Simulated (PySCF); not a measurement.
Donors bound to B(Cl)3. Gas-phase values, no solvent. One relaxed conformer stands for each flexible species; it need not be the lowest. Strings in code marks are SMILES.

These are PySCF with PBE-D3(BJ)/def2-TZVP // B3LYP-D3(BJ)/def2-SVP values and carry that method's errors. Excitations are Tamm–Dancoff values on a coarser integration grid. The basis has no diffuse functions, so Rydberg states are missing or too high.

A: adduct with NH3 ([B(Cl)3(NH3)])
B: adduct with H2O
C: free base N(CH3)3 (`CN(C)C`)
D: free base CH3OH (`OC`)
E: adduct with O(CH3)2 ([B(Cl)3(O(CH3)2)])
F: adduct with CH3OH

Task: Which member has the highest HOMO?

Result: C (-4.74 eV); next is D (-6.17 eV).
